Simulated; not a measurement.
Input (PBE0/STO-3G):

Input:
```yaml
crystal:
  periodic: [false, false, false]
  atoms:
    - {symbol: C, position_ang: [-0.00517534, -0.10696577, 0.84074838]}
    - {symbol: C, position_ang: [-0.01360476, -0.69854769, -0.52112947]}
    - {symbol: C, position_ang: [0.01459619, 0.56938060, -0.61931483]}
    - {symbol: H, position_ang: [0.91046776, -0.08734705, 1.42564298]}
    - {symbol: H, position_ang: [-0.92297864, -0.04704489, 1.41948447]}
    - {symbol: H, position_ang: [0.03761437, 1.55118910, -1.04695191]}
basis:
  gaussian:
    orbitals: STO-3G
hamiltonian:
  xc: {name: PBE0}
magnetization: {spin_polarized: true, initial_magnetization: 1}
```

End of the output:

```
integrals: 0.01 GiB planned
245 factors; integrals over basis functions are off by at most 3.4e-5 eV
mean field: 0.07 GiB planned
mean field evaluation 1: about -3111.1073 eV, gradient 9.4e0 eV
mean field evaluation 2: about -3110.4262 eV, gradient 1.6e1 eV
mean field evaluation 4: about -3111.8908 eV, gradient 1.4e0 eV
mean field evaluation 8: about -3111.8525 eV, gradient 6.3e-2 eV
mean field evaluation 16: about -3111.8527 eV, gradient 4.3e-5 eV
mean field -3111.85265134 eV, -114.3584756474 hartree, gradient 4.3e-5 eV, S^2 0.762922; 0 other end points of the search recorded, 0 dependent functions left out
reference -3111.85266398 eV, -114.3584761119 hartree; 11, 10 occupied and 7, 8 virtual orbitals, 245 factors
Total energy: -3111.85266398 eV, -114.3584761119 hartree
```
